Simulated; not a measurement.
Input file for the program: R-wB97X-V/def2-TZVPPD on CH2O (SMILES C=O) with ghost functions, monomers drawn apart or pushed together. Files ending in .json are basis or fitting sets from the Basis Set Exchange.

Input:
```yaml
crystal:
  periodic: [false, false, false]
  atoms:
    - {symbol: C, position_ang: [0.38768863, 0.28386013, 3.35708513]}
    - {symbol: O, position_ang: [-0.22456369, -0.74421569, 3.47182661]}
    - {symbol: H, position_ang: [-0.11279792, 1.26916295, 3.37141250]}
    - {symbol: H, position_ang: [1.48636653, 0.30183492, 3.23824711]}
basis:
  gaussian:
    orbitals: def2-TZVPPD.json
    ghost_atoms:
      - {symbol: C, position_ang: [-0.64849717, -0.93590725, -0.17722569]}
      - {symbol: Cl, position_ang: [0.28490368, 0.60188261, -0.15698502]}
      - {symbol: H, position_ang: [-1.61082673, -0.73619874, -0.63785512]}
      - {symbol: H, position_ang: [-0.08566876, -1.66041782, -0.75727151]}
      - {symbol: H, position_ang: [-0.76877939, -1.26738331, 0.84976868]}
hamiltonian:
  xc: {name: wB97X-V}
scf: {lower_state_search: off}
```

Problem. Predict the final total energy.

Solution. -114.5118 hartree.

Problem. How many basis functions does it have, and what does it roughly cost on one machine?

Solution. 250 functions; about 7 core-seconds (a rough figure).
